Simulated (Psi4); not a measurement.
**NO (nitric oxide) at UDSD-PBEP86/def2-TZVPPD (density fitting for correlation)**

Aim: the vertical ionisation energy of NO (nitric oxide) at UDSD-PBEP86/def2-TZVPPD (density fitting for correlation), from 2 runs. 

The results are computed with Psi4 1.11.

4 further runs of the same task are left out: 3 that didn't finish, 1 set aside as unsound or not needed.

## 1. The molecule

NO: 2 atoms, total charge 0, spin state doublet. As SMILES, `[N]=O`. The coordinates come from a PBE0-D4/def2-TZVP relaxation.

Bond lengths: N1–O2 1.140 Å.

## 2. A single-point energy at UDSD-PBEP86/def2-TZVPPD (density fitting for correlation)

Contents of no.inp:

```
memory 2200 MB

molecule geom {
  0 2
  N     -0.483620     0.177030    -0.243990
  O      0.483620    -0.177030     0.243990
  symmetry c1
  no_reorient
  no_com
}

set {
  basis                def2-TZVPPD
  reference            uks
  puream               true
  e_convergence        1e-09
  d_convergence        1e-08
  scf_type             pk
  dft_radial_points    99
  dft_spherical_points 590
  num_frozen_docc      2
  maxiter              100
}

e, wfn = energy('dsd-pbep86', return_wfn=True)
```

The run is started by

```
psi4 -n 1 no.inp no.out
```

no.out:

```text
[...]
  Running in c1 symmetry.
[...]
  Nuclear repulsion =   26.000310596404553
[...]
  Multiplicity = 2
[...]
  Nalpha       = 8
  Nbeta        = 7
[...]
    Number of basis functions: 77
[...]
   @UKS iter   1:  -129.52924319535543   -6.00683e-01   2.44338e-03 DIIS/ADIIS
[...]
   @UKS iter  14:  -129.54447349023624   -4.26326e-13   1.72513e-09 DIIS
[...]
   @S^2 Observed:                7.601252991E-01
[...]
    Orbital Energies [Eh]
    ---------------------
    Alpha Occupied:
       1A    -20.203705     2A    -15.285195     3A     -1.505151
       4A     -0.876858     5A     -0.713297     6A     -0.633208
       7A     -0.618469     8A     -0.353470
    Alpha Virtual:
       9A      0.015719    10A      0.089090    11A      0.106678
      12A      0.106740    13A      0.109685    14A      0.184601
      15A      0.342407    16A      0.342546    17A      0.368406
      18A      0.385212    19A      0.392976    20A      0.455162
      21A      0.495613    22A      0.500418    23A      0.514503
      24A      0.532729    25A      0.533366    26A      0.548835
[...]
  @UKS Final Energy:  -129.54447349023624
   => Energetics <=
    Nuclear Repulsion Energy =             26.0003105964045531
    One-Electron Energy =                -228.2665551257035759
    Two-Electron Energy =                  77.0878601793306188
    DFT Exchange-Correlation Energy =      -4.3660891402678290
    Empirical Dispersion Energy =           0.0000000000000000
    VV10 Nonlocal Energy =                  0.0000000000000000
    Total Energy =                       -129.5444734902362427
[...]
 Multipole Moments:
 ------------------------------------------------------------------------------------
     Multipole            Electronic (a.u.)      Nuclear  (a.u.)        Total (a.u.)
 ------------------------------------------------------------------------------------
 L = 1.  Multiply by 2.5417464519 to convert [e a0] to [Debye]
 Dipole X            :         -0.9389709            0.9139093           -0.0250616
 Dipole Y            :          0.3437121           -0.3345382            0.0091738
 Dipole Z            :         -0.4737180            0.4610743           -0.0126438
 Magnitude           :                                                    0.0295315
[...]
```

It took 17 s on 1 thread of Intel Xeon at 2.50GHz (Skylake/Cascade Lake), shared host; peak memory 0.51 GiB.

## 3. The singlet cation, same level

Contents of no.xyz:

```xyz
2
NO
N     -0.483620     0.177030    -0.243990
O      0.483620    -0.177030     0.243990
```

Contents of job.py:

```python
import psi4

psi4.set_memory(2200000000)
psi4.set_num_threads(1)
psi4.set_output_file('no.out', False)

with open('no.xyz') as f:
    atoms = ''.join(f.readlines()[2:])
mol = psi4.geometry('1 1\n' + atoms + 'symmetry c1\nno_reorient\nno_com')

psi4.set_options({
    'puream': True,
    'e_convergence': 1e-09,
    'd_convergence': 1e-08,
    'scf_type': 'pk',
    'dft_radial_points': 99,
    'dft_spherical_points': 590,
    'num_frozen_docc': 2,
})

e_tot, wfn = psi4.energy("dsd-pbep86/def2-TZVPPD", molecule=mol, return_wfn=True)
print(f'dsd-pbep86/def2-TZVPPD energy: {e_tot:.10f} Eh')
for k, v in sorted(psi4.core.scalar_variables().items()):
    print(f'{k:45s} {v:18.10f}')
```

The run is started by

```
python job.py
```

no.out:

```text
[...]
  Running in c1 symmetry.
[...]
  Nuclear repulsion =   26.000310596404553
[...]
  Multiplicity = 1
[...]
  Nalpha       = 7
  Nbeta        = 7
[...]
    Number of basis functions: 77
[...]
   @RKS iter   1:  -129.12037643946869   -1.91817e-01   4.18818e-03 DIIS/ADIIS
[...]
   @RKS iter   9:  -129.17206935904846   -5.52518e-11   6.31340e-09 DIIS
[...]
    Orbital Energies [Eh]
    ---------------------
    Doubly Occupied:
       1A    -20.704469     2A    -15.812017     3A     -1.950951
       4A     -1.275084     5A     -1.055460     6A     -1.052704
       7A     -1.052704
[...]
  @RKS Final Energy:  -129.17206935904846
   => Energetics <=
    Nuclear Repulsion Energy =             26.0003105964045531
    One-Electron Energy =                -221.5110194346896151
    Two-Electron Energy =                  70.5660604278982362
    DFT Exchange-Correlation Energy =      -4.2274209486616208
    Empirical Dispersion Energy =           0.0000000000000000
    VV10 Nonlocal Energy =                  0.0000000000000000
    Total Energy =                       -129.1720693590484643
[...]
 Multipole Moments:
 ------------------------------------------------------------------------------------
     Multipole            Electronic (a.u.)      Nuclear  (a.u.)        Total (a.u.)
 ------------------------------------------------------------------------------------
 L = 1.  Multiply by 2.5417464519 to convert [e a0] to [Debye]
 Dipole X            :         -1.1081119            0.9139093           -0.1942025
 Dipole Y            :          0.4056264           -0.3345382            0.0710882
 Dipole Z            :         -0.5590509            0.4610743           -0.0979767
 Magnitude           :                                                    0.2288396
[...]
```

On the terminal:

```text
dsd-pbep86/def2-TZVPPD energy: -129.4052676893 Eh
CURRENT ENERGY                                   -129.4052676893
CURRENT REFERENCE ENERGY                         -129.1720693590
DD SOLVATION ENERGY                                 0.0000000000
DFT FUNCTIONAL TOTAL ENERGY                      -129.1720693590
DFT TOTAL ENERGY                                 -129.4052676893
DFT VV10 ENERGY                                     0.0000000000
DFT XC ENERGY                                      -4.2274209487
DOUBLE-HYBRID CORRECTION ENERGY                    -0.2331983302
DSD-PBEP86 DOUBLE-HYBRID CORRECTION ENERGY         -0.2331983302
DSD-PBEP86 TOTAL ENERGY                          -129.4052676893
GRID ELECTRONS ALPHA                                7.0000000006
GRID ELECTRONS BETA                                 7.0000000006
GRID ELECTRONS TOTAL                               14.0000000011
NUCLEAR REPULSION ENERGY                           26.0003105964
ONE-ELECTRON ENERGY                              -221.5110194347
PCM POLARIZATION ENERGY                             0.0000000000
PE ENERGY                                           0.0000000000
SCF ITERATION ENERGY                             -129.1720693590
SCF ITERATIONS                                      9.0000000000
SCF TOTAL ENERGY                                 -129.1720693590
TWO-ELECTRON ENERGY                                70.5660604279
XC GRID RADIAL POINTS                              99.0000000000
XC GRID SPHERICAL POINTS                          590.0000000000
XC GRID TOTAL POINTS                           115277.0000000000
```

Wall time 11 s (1 thread of Intel Xeon at 2.50GHz (Skylake/Cascade Lake), shared host); peak memory 0.51 GiB.

## 4. What came out

Level: UDSD-PBEP86/def2-TZVPPD (density fitting for correlation), 2 core orbitals frozen.

| quantity | value |
| --- | --- |
| doublet NO: total energy | -129.75459 Eh |
| doublet NO: HOMO energy (SCF part's orbitals) (highest over α and β) | -9.62 eV |
| doublet NO: LUMO energy (SCF part's orbitals) (lowest over α and β) | 0.43 eV |
| doublet NO: ⟨S²⟩ | 0.760 |
| singlet cation: total energy | -129.40527 Eh |
| singlet cation: HOMO energy (SCF part's orbitals) | -28.65 eV |
| singlet cation: LUMO energy (SCF part's orbitals) | -10.71 eV |
| singlet cation: HOMO–LUMO gap (SCF part's orbitals) | 17.94 eV |
| vertical ionisation energy (to the singlet cation) | 9.506 eV |

In words: The vertical ionisation energy comes to 9.51 eV (219 kcal/mol). 
